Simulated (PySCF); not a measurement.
Results of a calculation; reference values are marked as such.
## CH3O3

CH3O3 is a small molecule (built as: C site whose three back bonds go to OH, OH, OH), neutral, doublet. The structure, one conformer, was relaxed in the gas phase by PBE0-D3(BJ)/def2-SVP. No frequency run checks that it is a minimum.

SMILES: O[C](O)O

```xyz
7

C     0.119   -0.049    0.393
O    -0.752   -1.065    0.143
O    -0.465    1.178    0.296
O     1.254   -0.146   -0.353
H    -0.268   -1.757   -0.326
H    -1.420    1.053    0.357
H     1.563    0.751   -0.534
```
Atoms count from 1 in this order.

EPR values by unrestricted B3LYP, IGLO-III on C O, pcH-1 on H.

Q: Predict g and the largest hyperfine couplings. Where does the spin sit?

A: g = 2.0019, 2.0032, 2.0032. The spin sits on C1 (86 %, bonded to 3 O) by Mulliken populations.
```csv
atom,isotope,isotropic (MHz),"dipolar, principal values (MHz)"
C1,13C,521.1,"-63.6, -63.4, 127.0"
O2,17O,-77.9,"-35.5, 17.1, 18.4"
O3,17O,-75.7,"-37.0, 17.8, 19.2"
O4,17O,-71.0,"-36.5, 17.6, 19.0"
H5,1H,0.5,"-10.2, -5.9, 16.1"
H6,1H,-2.3,"-10.6, -6.2, 16.8"
```

Q: How do the isotropic couplings move with BHandHLYP?

A: C1 521.1 to 560.7 MHz, O2 -77.9 to -74.2 MHz, O3 -75.7 to -72.3 MHz, O4 -71.0 to -68.2 MHz.

Of two timed runs behind this (inputs of 7 atoms), the shorter needed 12 s of wall time and the longer 13 s, on one thread of Arm Neoverse V1. The hosts were shared with other jobs.
